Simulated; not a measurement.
Chalcopyrite CdSnP₂, treated with PBE (PAW).

Numerical settings: plane-wave cutoff 520 eV, 8×8×8 k mesh, Fermi–Dirac smearing 0.01 eV, scalar-relativistic PAW data made under PBE.

Computed points:

```csv
V (Å³/atom),E − E_lowest (meV/atom),P (GPa)
25.139,8.08,2.569
25.663,1.95,1.212
26.187,0.00,0.002
26.711,1.79,-1.078
27.234,6.92,-2.040
```

Question: Estimate the bulk modulus and its pressure derivative from these points.

Answer: V0 = 26.188 Å³/atom, B0 = 57.1 GPa, B′ = 4.7 (fit to the energies at full precision).

Shape and atoms are relaxed at each volume.

Note: the relaxation could not lower the start's symmetry, so the cell can be a saddle point above a distorted one.

Spin–orbit coupling is not included.

Static lattice: no zero-point or thermal effects.
